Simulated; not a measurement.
Rock-salt SrTe, treated with LC-ωPBE (PAW).

Settings: plane-wave cutoff 520 eV, 8×8×8 k mesh, scalar-relativistic PAW data made under PBE.

Cell (relaxed at this level):

```cif
data_SrTe
_chemical_formula_sum 'Sr1 Te1'
_space_group_name_H-M_alt 'P 1'
_space_group_IT_number 1
_cell_length_a 4.71408
_cell_length_b 4.71408
_cell_length_c 4.71408
_cell_angle_alpha 60.000
_cell_angle_beta 60.000
_cell_angle_gamma 60.000
loop_
_space_group_symop_operation_xyz
  'x, y, z'
loop_
_atom_site_label
_atom_site_type_symbol
_atom_site_fract_x
_atom_site_fract_y
_atom_site_fract_z
_atom_site_occupancy
Sr1 Sr 0.00000 0.00000 0.00000 1
Te1 Te 0.50000 0.50000 0.50000 1
```

Problem. What does this level give for the Poisson ratio, elastic constant C44, elastic constant C12 and elastic constant C11?

Solution. 
- Poisson ratio = 0.236
- elastic constant C44 = 17.1 GPa
- elastic constant C12 = 11.8 GPa
- elastic constant C11 = 87.4 GPa

Elastic constants are with the ions relaxed.

Spin–orbit coupling is not included.

Computed values are for the static lattice.
